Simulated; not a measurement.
PBE against CCSD(T) for HN. Each level is taken at its own relaxed geometries (where no basis is named, def2-TZVP; correlated levels with the program's default frozen cores; DFT functionals carry a dispersion term only where D3 is named; B3LYP without a tag has the VWN-RPA local term).

The structure compared is the lowest at CCSD(T) among those that both levels reach and that pass the checks made (modes over 15 cm⁻¹, clear bonding, no singlet with degenerate open orbitals and, where defined, T1 under 0.022 for singlets or 0.03 for open shells and <S²> within 0.1 of the pure value). Its geometry at CCSD(T):

```xyz
2

N      0.5208     0.0110    -0.0215
H     -0.5208    -0.0110     0.0215
```
Charge 0, spin multiplicity 3.

```csv
quantity,BLYP/6-31G*,B3LYP/6-31G*,PBE,r2SCAN,r2SCANh,B3LYP (VWN5),CCSD(T),PBE − CCSD(T)
mean N–H bond of the triplet (Å),1.060,1.048,1.052,1.043,1.039,1.042,1.043,+0.009
highest mode of the triplet (cm⁻¹),3100,3239,3158,3238,3278,3239,3232,-74
```

Open shells are unrestricted. CCSD(T) started from a stationary point reached with r2SCANh/def2-TZVP. Multiplicity 1 is left out (one determinant for a degenerate state at CCSD(T)). Multiplicity 5 is left out (a loose contact at CCSD(T)). The multiplicity alone is fixed; the levels may sit in different spatial states. 

CCSD(T) is a level with limits of its own, so these are differences from it and not errors. Differences are taken before rounding.
Like structures have the same bonds, angles within 12° and torsions within 30°; open shells and d-metal species must also agree within 0.045 Å and 12 % in the top mode, and such a diatomic may not be both longer by over 0.015 Å and stiffer by over 3 % at one level, to screen out the grossest mismatches of electronic state.
Bonds are judged by distance (1.2 times the sum of covalent radii, 1.32 for bridging hydrogen, 1.5 where pieces are held stiffly; atoms across a flat four-ring of two O, N, S or halogen bridges, and doubly bridged s-block atoms, are not joined).
